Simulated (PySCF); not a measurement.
Gas-phase reaction: 3 (CH3)3SiF + 2 H3SiCCH ⇌ CH3SiF3 + 4 C3H4 (propyne) + 4 SiH4

Computed with PySCF and rigid-rotor harmonic-oscillator thermochemistry at 1 bar. † marks an energy on the PBE0/def2-TZVP geometry and frequencies; other levels use their own. CCSD(T) freezes the core. All species are closed-shell singlets. CCSD(T) isn't extrapolated to the basis-set limit.

PBE/def2-SVP gives ΔH°(298 K) = 797 kJ.

Task: What do CCSD(T)/def2-SVP†, M06-2X/def2-TZVP†, PBE0/def2-TZVP give?

Result: CCSD(T)/def2-SVP†: 731 kJ; M06-2X/def2-TZVP†: 823 kJ; PBE0/def2-TZVP: 845 kJ. For scale, ΔH°(298 K) is 797 kJ at this level, 843 kJ at ωB97M-V/def2-TZVP†, and runs from 239 to 933 kJ over the 18 levels computed († marks an energy on the PBE0/def2-TZVP geometry).
